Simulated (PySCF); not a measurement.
Isomers of C3H4N2O, one GFN2-xTB conformer each. Single-point energies are computed at PBE0/pcSseg-1 (PySCF, gas phase, no added dispersion term), electronic only.

**Question.** Rank them by PBE0/pcSseg-1 energy, lowest first (kJ/mol).
A. `[N:1]#[C:2][CH2:3][C:4]([NH2:5])=[O:6]` with C2–C3–C4–N5 -31° (2-cyanoacetamide)
B. `Cc1ncno1`

**Answer.** A (0.0), B (103.7).

As drawn, the lower has a C=O bond, a C≡N group and an N–H bond, which the higher lacks; the higher has an aromatic ring and an N–O linkage, which the lower lacks. GFN2-xTB itself gives, in the same order: 19.7, 0.0. GFN2-xTB puts Cc1ncno1 lowest instead.

**Question.** Which frontier levels, dipoles and rotational constants go with these structures?

**Answer.** 
| SMILES | HOMO (eV, PBE0/pcSseg-1) | LUMO (eV) | dipole (D) | A, B, C (MHz) |
| --- | --- | --- | --- | --- |
| N#CCC(N)=O | -8.07 | 0.05 | 1.80 | 8937, 2444, 2008 |
| Cc1ncno1 | -8.35 | -0.69 | 1.98 | 9807, 3781, 2776 |

Of two timed runs behind this (PBE0/pcSseg-1 NMR shielding; inputs of 10 atoms), the shorter needed 6.9 s of wall time and the longer 8.9 s, on one thread (processor not recorded).
